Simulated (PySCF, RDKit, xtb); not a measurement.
# Solving C2H3Si−, step by step

Given the formula C2H3Si− (charge -1) and nothing else, which arrangement of the atoms is the most stable in the gas at 298.15 K, and what are its properties?

Plan: many cheap relaxations first (GFN2-xTB), then density-functional screening, relaxation at PBE0-D3(BJ)/def2-SVPD, vibrations (at GFN2-xTB) and a final energy. The numbers are computed, not measured.

2 further runs of the same task are left out: 2 set aside as unsound or not needed.

## Step 1: Drawing up candidates

All bonding patterns within simple valence rules are listed by program: one Lewis structure each, at most two rings and one unusual centre or charged pair. O–O, O–halogen and N–halogen bonds and N–N–N chains are not drawn. That gives 14 candidates.

```
label          SMILES     spin
 c039      C=C=[SiH-]  singlet
 c108   [C-]1=[SiH]C1  singlet
 c157      C1=[Si-]C1  singlet
 c234        CC#[Si-]  singlet
 c257    [C-]#C[SiH3]  singlet
 c344    [CH2-]C=[Si]  singlet
 c369      C#C[SiH2-]  singlet
 c429  [C-]1=C[SiH2]1  singlet
 c599      [C-]#[Si]C  singlet
 c642    C#[Si][CH2-]  singlet
 c764     C1=C[SiH-]1  singlet
 c830    [CH-]=C[SiH]  triplet
 c883    [CH2-]C=[Si]  triplet
 c962    [CH-]=C[SiH]  singlet
```

Candidates are built by distance geometry, with a force field where one applies, in up to four conformers (letters a to d). 6 starts with atoms placed at random are added, to find patterns that the rules miss.

## Step 2: First filter: tight binding

All 22 starts are relaxed the same way. One of them, c157a (enumerated, embedded by distance geometry and MMFF94), in full:

The input, start.xyz:

```xyz
6
c157a
C     -2.985304     0.559550    -1.442004
C     -1.602240     0.467048    -1.282713
Si    -2.954646     0.160011    -3.089422
H     -3.706626     1.113133    -0.856629
H     -1.026732     1.246271    -1.713674
H     -1.173114    -0.554900    -1.272719
```

On the command line:

```console
xtb start.xyz --gfn 2 --opt --chrg -1
```

The program printed, cut to the lines that bear on the results:

```text
* xtb version 6.7.1
[...]
          :  # basis functions                  21          :
[...]
          :  # electrons                        16          :
[...]
          :  Hamiltonian                  GFN2-xTB          :
[...]
          :  net charge                         -1          :
          :  unpaired electrons                  0          :
[...]
   *** convergence criteria satisfied after 14 iterations ***
[...]
   *** GEOMETRY OPTIMIZATION CONVERGED AFTER 13 ITERATIONS ***
[...]
   *** convergence criteria satisfied after 3 iterations ***
[...]
         ::                     SUMMARY                     ::
         :::::::::::::::::::::::::::::::::::::::::::::::::::::
         :: total energy              -7.514839287096 Eh    ::
         :: gradient norm              0.000654666504 Eh/a0 ::
         :: HOMO-LUMO gap              2.214184942990 eV    ::
         ::.................................................::
         :: SCC energy                -7.615849586054 Eh    ::
         :: -> isotropic ES            0.142900086138 Eh    ::
         :: -> anisotropic ES         -0.007379458351 Eh    ::
         :: -> anisotropic XC         -0.000993359924 Eh    ::
         :: -> dispersion             -0.004171649280 Eh    ::
         :: repulsion energy           0.101010298958 Eh    ::
         :: add. restraining           0.000000000000 Eh    ::
         :: total charge              -1.000000000000 e     ::
         :::::::::::::::::::::::::::::::::::::::::::::::::::::
[...]
         8        2.0000           -0.0446994              -1.2163 (HOMO)
         9                          0.0366704               0.9979 (LUMO)
[...]
          | TOTAL ENERGY               -7.514839287096 Eh   |
          | GRADIENT NORM               0.000654666504 Eh/α |
          | HOMO-LUMO GAP               2.214184942990 eV   |
           -------------------------------------------------
[...]
```

## Step 3: The minima found

22 of the 22 relaxations converged; the search merged 5 into others by its test of bonds and energy. 17 distinct structures remain:

```csv
label,start,SMILES after,spin,energy (kcal/mol),note
c257a,drawn,[C-]#C[SiH3],singlet,0.0,
c369a,drawn,C#C[SiH2-],singlet,15.0,
c429a,drawn,[C-]1=C[SiH2]1,singlet,29.5,
c410,random and drawn,C=C=[SiH-],singlet,32.8,
c108a,drawn,[CH2][C][Si].[H] ‡,singlet,33.8,loosely bound
c520,random,[CH]1[CH][Si]1.[H] ‡,singlet,38.1,fell apart
c764a,drawn,C1=C[SiH-]1,singlet,40.4,
c344a,drawn,[CH2-]C=[Si],singlet,41.4,
c642a,drawn,C#[Si][CH2-],singlet,43.5,
c157a,drawn and random,C1=[Si-]C1,singlet,44.9,
c208,random,[CH-]=C[SiH],singlet,49.8,
c962a,drawn,[CH-]=C[SiH],singlet,49.9,
c234a,drawn,CC#[Si-],singlet,54.1,
c599a,drawn,[C-]#[Si]C,singlet,56.4,
c883a,drawn,[CH2-]C=[Si],triplet,58.3,
c830a,drawn,[CH-]=C[SiH],triplet,72.1,
c830b,drawn,[CH-]=C[SiH],triplet,77.8,
```

‡ marks the bonded skeleton alone, with all bonds drawn single: no Lewis structure was assigned that passes a check against the bond lengths.

GFN2-xTB has no spin polarisation, so it can't rank spin states and is rough for open shells.

## Step 4: Second filter: single points

A choice of the minima (the low ones first, few conformers of a pattern, up to a cap) and the lowest that fell apart get a single point at r2SCAN-D4/def2-SVPD on the tight-binding geometry, and one at HF/STO-3G for comparison. Some singlets are also tried as triplets at the same geometry (label ending in t). The first, c257a:

The input, job.py:

```python
from pyscf import gto, dft

system = gto.M(
    atom='''
C     -3.702379    -1.308090    -2.701448
C     -2.985191    -0.434009    -2.175498
Si    -1.941616     0.836879    -1.413795
H     -2.543995     1.548787    -0.231241
H     -0.619572     0.350506    -0.879488
H     -1.542567     1.968524    -2.324680
''',
    spin=0,
    charge=-1,
    basis='def2-svpd',
    verbose=3,
    max_memory=3720,
)

mf = dft.RKS(system)
mf.xc = 'r2scan'
mf = mf.density_fit(auxbasis='def2-universal-jkfit')
mf.grids.level = 3
mf.conv_tol = 1e-09
mf.max_cycle = 100
mf.disp = 'd4'
mf.kernel()
if not mf.converged:
    mf = mf.newton().run(mf.mo_coeff, mf.mo_occ)

e_final = mf.e_tot
print('Final energy', e_final)
```

On the command line:

```console
OMP_NUM_THREADS=2 python job.py
```

The program printed:

```text
converged SCF energy = -367.215488768638
Final energy -367.21548876863756
```

It took 13 s on 2 threads of AMD EPYC, shared host; peak memory 0.38 GiB.

Relative energies in kcal/mol, each column from its lowest structure that stays in one piece:

```csv
label,SMILES,spin,GFN2-xTB,HF/STO-3G,r2SCAN-D4/def2-SVPD
c257a,[C-]#C[SiH3],singlet,0.0,4.5,0.0
c410,C=C=[SiH-],singlet,32.8,30.4,0.7
c369a,C#C[SiH2-],singlet,15.0,0.0,1.0
c429a,[C-]1=C[SiH2]1,singlet,29.5,42.1,20.5
c520,[CH]1[CH][Si]1.[H] ‡,singlet,38.1,69.4,23.5
c410t,C=C=[SiH-],triplet,–,–,49.7
c369at,C#C[SiH2-],triplet,–,–,71.1
c257at,[C-]#C[SiH3],triplet,–,–,99.9
```

‡ marks the bonded skeleton alone, with all bonds drawn single: no Lewis structure was assigned that passes a check against the bond lengths.

## Step 5: Relaxing the best candidates

3 candidates are relaxed at PBE0-D3(BJ)/def2-SVPD (chosen among the lowest in one piece). The first, c257a:

The input, job.py:

```python
# [C-]#C[SiH3]
from pyscf import gto, dft
from pyscf.geomopt.geometric_solver import kernel as optimise

mol = gto.Mole()
mol.atom = [
    ('C', (-3.702379, -1.308090, -2.701448)),
    ('C', (-2.985191, -0.434009, -2.175498)),
    ('Si', (-1.941616, 0.836879, -1.413795)),
    ('H', (-2.543995, 1.548787, -0.231241)),
    ('H', (-0.619572, 0.350506, -0.879488)),
    ('H', (-1.542567, 1.968524, -2.324680)),
]
mol.verbose = 3
mol.max_memory = 3720
mol.charge = -1
mol.spin = 0
mol.basis = 'def2-svpd'
mol.build()

mf = dft.RKS(mol)
mf.xc = 'pbe0'
mf = mf.density_fit(auxbasis='def2-universal-jkfit')
mf.max_cycle = 100
mf.conv_tol = 1e-09
mf.disp = 'd3bj'
mf.grids.level = 3
converged, mol_eq = optimise(mf, maxsteps=120, convergence_set='GAU')
print('converged:', converged)
print(mol_eq.tostring())

mf.reset(mol_eq)
mol = mol_eq
mf.kernel()
if not mf.converged:
    mf = mf.newton().run(mf.mo_coeff, mf.mo_occ)
e_final = mf.e_tot
print(f'total energy: {e_final:.8f} hartree')
```

On the command line:

```console
OMP_NUM_THREADS=2 python job.py
```

The program printed:

```text
#|     Arguments passed to driver run_optimizer():      |#
convergence_set           GAU
maxiter                   120
----------------------------------------------------------
Custom engine selected.
Bonds will be generated from interatomic distances less than 1.20 times sum of covalent radii
18 internal coordinates being used (instead of 18 Cartesians)
Internal coordinate system (atoms numbered from 1):
Distance 1-2
Distance 2-3
Distance 3-4
Distance 3-5
Distance 3-6
Angle 2-3-4
Angle 2-3-5
Angle 2-3-6
Angle 4-3-5
Angle 4-3-6
Angle 5-3-6
LinearAngleX 1-2-3
LinearAngleY 1-2-3
Translation-X 1-6
Translation-Y 1-6
Translation-Z 1-6
Rotation-A 1-6
Rotation-B 1-6
Rotation-C 1-6
> ===== Optimization Info: ====
> Job type: Energy minimization
> Maximum number of optimization cycles: 120
> Initial / maximum trust radius (Angstrom): 0.100 / 0.300
> Convergence Criteria:
> Will converge when all 5 criteria are reached:
>  |Delta-E| < 1.00e-06
>  RMS-Grad  < 3.00e-04
>  Max-Grad  < 4.50e-04
>  RMS-Disp  < 1.20e-03
>  Max-Disp  < 1.80e-03
> === End Optimization Info ===

Geometry optimization cycle 1
Cartesian coordinates (Angstrom)
 Atom        New coordinates             dX        dY        dZ
   C  -3.702379  -1.308090  -2.701448    0.000000  0.000000  0.000000
   C  -2.985191  -0.434009  -2.175498    0.000000  0.000000  0.000000
  Si  -1.941616   0.836879  -1.413795    0.000000  0.000000  0.000000
   H  -2.543995   1.548787  -0.231241    0.000000 -0.000000  0.000000
   H  -0.619572   0.350506  -0.879488    0.000000  0.000000  0.000000
   H  -1.542567   1.968524  -2.324680    0.000000  0.000000  0.000000

WARN: Mole.unit (angstrom) is changed to Bohr

converged SCF energy = -367.070669118059
--------------- DFRKS_Scanner gradients ---------------
         x                y                z
0 C     0.0084211529     0.0102519678     0.0061554865
1 C    -0.0174917670    -0.0214059193    -0.0130431693
2 Si     0.0079331879     0.0100616949     0.0064488505
3 H     0.0019542177     0.0000118741    -0.0012447543
4 H    -0.0010669097     0.0018223348    -0.0002260639
5 H     0.0002658074    -0.0007379336     0.0019145592
----------------------------------------------
cycle 1: E = -367.070669118  dE = -367.071  norm(grad) = 0.0369882
Step    0 : Gradient = 1.510e-02/3.057e-02 (rms/max) Energy = -367.0706691181
Hessian Eigenvalues: 5.00000e-02 5.00000e-02 5.00000e-02 ... 2.50000e-01 2.51719e-01 8.43566e-01

Geometry optimization cycle 2
Cartesian coordinates (Angstrom)
 Atom        New coordinates             dX        dY        dZ
   C  -3.691630  -1.293883  -2.691301    0.010749  0.014207  0.010147
   C  -2.968300  -0.413230  -2.162903    0.016891  0.020779  0.012595
  Si  -1.942905   0.834313  -1.417096   -0.001289 -0.002566 -0.003301
   H  -2.562239   1.538291  -0.231424   -0.018244 -0.010496 -0.000183
   H  -0.620854   0.331588  -0.883452   -0.001282 -0.018918 -0.003964
   H  -1.550389   1.965263  -2.340285   -0.007822 -0.003261 -0.015605
converged SCF energy = -367.071375093641
--------------- DFRKS_Scanner gradients ---------------
         x                y                z
0 C    -0.0004686006    -0.0005818203    -0.0003631018
1 C     0.0008497004     0.0010280410     0.0006103066
2 Si    -0.0001917483    -0.0001976081    -0.0000861114
3 H     0.0000959694    -0.0001225312    -0.0001677990
4 H    -0.0001842785     0.0000327349    -0.0000525976
5 H    -0.0000850591    -0.0001567103     0.0000628771
----------------------------------------------
cycle 2: E = -367.071375094  dE = -0.000705976  norm(grad) = 0.00174655
Step    1 : Displace = 2.020e-02/2.974e-02 (rms/max) Trust = 1.000e-01 (=) Grad = 7.130e-04/1.467e-03 (rms/max) E (change) = -367.0713750936 (-7.060e-04) Quality = 0.983
Hessian Eigenvalues: 4.99994e-02 5.00000e-02 5.00000e-02 ... 2.50000e-01 2.59474e-01 8.55457e-01

Geometry optimization cycle 3
Cartesian coordinates (Angstrom)
 Atom        New coordinates             dX        dY        dZ
   C  -3.692429  -1.294387  -2.691367   -0.000799 -0.000504 -0.000066
   C  -2.969216  -0.414072  -2.163422   -0.000916 -0.000842 -0.000519
  Si  -1.942954   0.834313  -1.417230   -0.000050 -0.000000 -0.000134
   H  -2.562605   1.538704  -0.231067   -0.000366  0.000414  0.000357
   H  -0.620258   0.331649  -0.883433    0.000596  0.000061  0.000019
   H  -1.549836   1.966004  -2.340161    0.000554  0.000742  0.000123
converged SCF energy = -367.071376568809
--------------- DFRKS_Scanner gradients ---------------
         x                y                z
0 C     0.0000023061    -0.0000081401    -0.0000184225
1 C    -0.0000266337    -0.0000328823    -0.0000059133
2 Si     0.0000285649     0.0000342118     0.0000103136
3 H     0.0000047588     0.0000061625     0.0000169864
4 H     0.0000117605    -0.0000054473     0.0000172773
5 H    -0.0000047317     0.0000081745    -0.0000166816
----------------------------------------------
cycle 3: E = -367.071376569  dE = -1.47517e-06  norm(grad) = 7.42458e-05
Step    2 : Displace = 8.343e-04/1.212e-03 (rms/max) Trust = 1.414e-01 (+) Grad = 3.031e-05/4.575e-05 (rms/max) E (change) = -367.0713765688 (-1.475e-06) Quality = 0.941
Hessian Eigenvalues: 4.97502e-02 5.00000e-02 5.00000e-02 ... 2.50000e-01 2.79975e-01 8.39797e-01

Geometry optimization cycle 4
Cartesian coordinates (Angstrom)
 Atom        New coordinates             dX        dY        dZ
   C  -3.692719  -1.294310  -2.691212   -0.000291  0.000077  0.000155
   C  -2.969392  -0.414008  -2.163437   -0.000176  0.000064 -0.000015
  Si  -1.943103   0.834256  -1.417319   -0.000148 -0.000057 -0.000089
   H  -2.562806   1.538615  -0.231210   -0.000201 -0.000089 -0.000143
   H  -0.620425   0.331551  -0.883636   -0.000167 -0.000098 -0.000202
   H  -1.549839   1.965980  -2.340086   -0.000004 -0.000024  0.000076
converged SCF energy = -367.071376587636
--------------- DFRKS_Scanner gradients ---------------
         x                y                z
0 C     0.0000188819     0.0000121847    -0.0000055099
1 C    -0.0000137519    -0.0000164327     0.0000092604
2 Si     0.0000076729     0.0000048753    -0.0000084919
3 H     0.0000032479     0.0000009403     0.0000048104
4 H     0.0000023076     0.0000002538     0.0000063503
5 H    -0.0000023064     0.0000002266    -0.0000028831
----------------------------------------------
cycle 4: E = -367.071376588  dE = -1.88271e-08  norm(grad) = 3.64552e-05
Step    3 : Displace = 1.365e-04/1.945e-04 (rms/max) Trust = 2.000e-01 (+) Grad = 1.488e-05/2.334e-05 (rms/max) E (change) = -367.0713765876 (-1.883e-08) Quality = 1.055
Hessian Eigenvalues: 4.97502e-02 5.00000e-02 5.00000e-02 ... 2.50000e-01 2.79975e-01 8.39797e-01
Converged! =D

converged: True
C          -3.69271924       -1.29431030       -2.69121242
C          -2.96939190       -0.41400799       -2.16343728
Si         -1.94310270        0.83425579       -1.41731886
H          -2.56280626        1.53861544       -0.23121042
H          -0.62042498        0.33155147       -0.88363556
H          -1.54983926        1.96597994       -2.34008590
converged SCF energy = -367.071376587693
total energy: -367.07137659 hartree
```

Run time: 32 s. Hardware: 2 threads of AMD EPYC, shared host; peak memory 0.85 GiB.

Energy change by step (eV): 0.0000, -0.0192, -0.0193, -0.0193.

After the run. Bond lengths: C1–C2 1.256 Å, C2–Si3 1.780 Å, Si3–H4 1.512 Å, Si3–H5 1.512 Å, Si3–H6 1.512 Å. Angles: C1–C2–Si3 179.9°, C2–Si3–H4 114.8°, C2–Si3–H5 114.8°, C2–Si3–H6 114.8°, H4–Si3–H5 103.7°, H4–Si3–H6 103.7°, H5–Si3–H6 103.7°.

## Step 6: Ranking at PBE0-D3(BJ)/def2-SVPD

| label | spin | r2SCAN-D4/def2-SVPD (kcal/mol) | PBE0-D3(BJ)/def2-SVPD, relaxed (kcal/mol) | time |
| --- | --- | --- | --- | --- |
| c369a | singlet | 1.0 | 0.0 | 73 s |
| c410 | singlet | 0.7 | 0.3 | 1.7 min |
| c257a | singlet | 0.0 | 3.7 | 32 s |

c369a: Bond lengths: C1–C2 1.229 Å, C2–Si3 1.898 Å, C1–H4 1.073 Å, Si3–H5 1.542 Å, Si3–H6 1.542 Å. Angles: C1–C2–Si3 172.2°, C2–C1–H4 179.2°, C2–Si3–H5 95.7°, C2–Si3–H6 95.7°, H5–Si3–H6 94.3°.

c410: Bond lengths: C1–C2 1.329 Å, C2–Si3 1.742 Å, C1–H4 1.104 Å, Si3–H5 1.553 Å, C1–H6 1.104 Å. Angles: C1–C2–Si3 173.5°, C2–C1–H4 122.8°, C2–C1–H6 122.8°, C2–Si3–H5 95.3°, H4–C1–H6 114.3°.

c257a: Bond lengths: C1–C2 1.256 Å, C2–Si3 1.780 Å, Si3–H4 1.512 Å, Si3–H5 1.512 Å, Si3–H6 1.512 Å. Angles: C1–C2–Si3 179.9°, C2–Si3–H4 114.8°, C2–Si3–H5 114.8°, C2–Si3–H6 114.8°, H4–Si3–H5 103.7°, H4–Si3–H6 103.7°, H5–Si3–H6 103.7°.

## Step 7: Harmonic analysis of the finalists

The lowest few go on as finalists. In this search the thermal terms come from GFN2-xTB at its own nearest minimum. The first, c369a:

The input, start.xyz:

```xyz
6
c369a
C     -3.679201    -0.376832    -1.530557
C     -2.568943     0.134633    -1.658618
Si    -0.779989     0.697018    -1.952537
H     -4.653803    -0.810083    -1.412849
H     -0.588275     1.331556    -0.559764
H     -1.148795     2.029842    -2.635734
```

On the command line:

```console
xtb start.xyz --gfn 2 --ohess tight --chrg -1
```

The program printed, cut to the lines that bear on the results:

```text
[...]
         ::                     SUMMARY                     ::
         :::::::::::::::::::::::::::::::::::::::::::::::::::::
         :: total energy              -7.562516037647 Eh    ::
         :: gradient norm              0.000473829498 Eh/a0 ::
         :: HOMO-LUMO gap              2.795390441286 eV    ::
         ::.................................................::
         :: SCC energy                -7.720366513018 Eh    ::
         :: -> isotropic ES            0.118275665233 Eh    ::
         :: -> anisotropic ES          0.007748838318 Eh    ::
         :: -> anisotropic XC          0.006125911008 Eh    ::
         :: -> dispersion             -0.004601776957 Eh    ::
         :: repulsion energy           0.157850475371 Eh    ::
         :: add. restraining           0.000000000000 Eh    ::
         :: total charge              -1.000000000000 e     ::
         :::::::::::::::::::::::::::::::::::::::::::::::::::::
[...]
          | TOTAL ENERGY               -7.562516037645 Eh   |
          | TOTAL ENTHALPY             -7.526725800110 Eh   |
          | TOTAL FREE ENERGY          -7.558519662927 Eh   |
          | GRADIENT NORM               0.000473604140 Eh/α |
[...]
```

## Step 8: Zero-point energy and free-energy terms

As xtb prints them, at 298.15 K, with its own treatment of low modes:

| label | SMILES | spin | lowest mode (cm⁻¹) | zero-point (kcal/mol) | G − E (kcal/mol) |
| --- | --- | --- | --- | --- | --- |
| c369a | C#C[SiH2-] | singlet | 181 | 18.8 | 2.5 |
| c410 | C=C=[SiH-] | singlet | 56i | 19.9 | 4.1 |
| c257a | [C-]#C[SiH3] | singlet | 262 | 17.7 | 2.2 |

c410 keeps an imaginary mode, so the thermal terms were not taken at a true minimum.

## Step 9: The final energy

Single points at CCSD(T)/def2-SVPD + MP2/def2-TZVPPD - MP2/def2-SVPD on the refined geometries decide the order.

c369a, CCSD(T)/def2-SVPD:

The input, calc.py:

```python
# C#C[SiH2-]
from pyscf import gto, scf, cc

mol = gto.M(
    atom='''
C       -3.679201      -0.376832      -1.530557
C       -2.568943       0.134633      -1.658618
Si      -0.779989       0.697018      -1.952537
H       -4.653803      -0.810083      -1.412849
H       -0.588275       1.331556      -0.559764
H       -1.148795       2.029842      -2.635734
''',
    verbose=3,
    max_memory=3720,
    charge=-1,
    basis='def2-svpd',
    spin=0,
)

myscf = scf.RHF(mol)
myscf.max_cycle = 100
myscf.conv_tol = 1e-09
myscf.kernel()
if not myscf.converged:
    myscf = myscf.newton().run(myscf.mo_coeff, myscf.mo_occ)

mycc = cc.CCSD(myscf, frozen=7)
mycc.kernel()
e_t = mycc.ccsd_t()
energy = mycc.e_tot + e_t
print('Final energy', energy)
```

On the command line:

```console
OMP_NUM_THREADS=2 python calc.py
```

The program printed:

```text
converged SCF energy = -366.181056976273
E(CCSD) = -366.592145086886  E_corr = -0.4110881106129747
CCSD(T) correction = -0.0193433482623407
Final energy -366.6114884351483
```

It took 17 s on 2 threads of AMD EPYC, shared host; peak memory 0.38 GiB.

## Step 10: c369a at MP2/def2-TZVPPD

The input, run.py:

```python
from pyscf import gto, scf, mp

mol = gto.M(
    atom=[
    ('C', (-3.679201, -0.376832, -1.530557)),
    ('C', (-2.568943, 0.134633, -1.658618)),
    ('Si', (-0.779989, 0.697018, -1.952537)),
    ('H', (-4.653803, -0.810083, -1.412849)),
    ('H', (-0.588275, 1.331556, -0.559764)),
    ('H', (-1.148795, 2.029842, -2.635734)),
],
    basis='def2-tzvppd',
    verbose=3,
    max_memory=3720,
    spin=0,
    charge=-1,
)

calc0 = scf.RHF(mol)
calc0.conv_tol = 1e-09
calc0.max_cycle = 100
calc0.kernel()
if not calc0.converged:
    calc0 = calc0.newton().run(calc0.mo_coeff, calc0.mo_occ)

pt = mp.MP2(calc0, frozen=7).run()
e_tot = pt.e_tot
print('E = %.10f Eh' % e_tot)
```

On the command line:

```console
OMP_NUM_THREADS=2 python run.py
```

The program printed:

```text
WARN: 1 small eigenvectors of overlap matrix removed because of linear dependency between AOs.

converged SCF energy = -366.369044374807
E(RMP2) = -366.811674712083  E_corr = -0.442630337276373
E(SCS-RMP2) = -366.814940388431  E_corr = -0.445896013624174
E = -366.8116747121 Eh
```

It took 14 s on 2 threads of AMD EPYC, shared host; peak memory 1.1 GiB.

## Step 11: c410 at CCSD(T)/def2-SVPD

The input, input.xyz:

```xyz
6
C2H3Si
C      0.780844    -0.408030     1.243913
C      0.076618    -0.055774     0.173498
Si    -1.007328     0.362837    -1.124986
H      1.136187    -1.439686     1.413742
H      0.112813     0.755740    -2.126200
H      1.073937     0.309592     2.030399
```

The input, input.py:

```python
# C=C=[SiH-]
from pyscf import gto, scf, cc

molecule = gto.Mole()
molecule.atom = 'input.xyz'
molecule.max_memory = 3720
molecule.basis = 'def2-svpd'
molecule.charge = -1
molecule.verbose = 3
molecule.spin = 0
molecule.build()

mf = scf.RHF(molecule)
mf.max_cycle = 100
mf.conv_tol = 1e-09
mf.kernel()
if not mf.converged:
    mf = mf.newton().run(mf.mo_coeff, mf.mo_occ)

mycc = cc.CCSD(mf, frozen=7)
mycc.kernel()
e_t = mycc.ccsd_t()
energy = mycc.e_tot + e_t
print('E(%s) = %.9f' % ('CCSD(T)', energy))
```

On the command line:

```console
OMP_NUM_THREADS=2 python input.py
```

The program printed:

```text
converged SCF energy = -366.166707725158
E(CCSD) = -366.5857387137409  E_corr = -0.4190309885831279
CCSD(T) correction = -0.0214156103878029
E(CCSD(T)) = -366.607154324
```

It took 18 s on 2 threads of AMD EPYC, shared host; peak memory 0.39 GiB.

(Continued in part 2 of 2.)
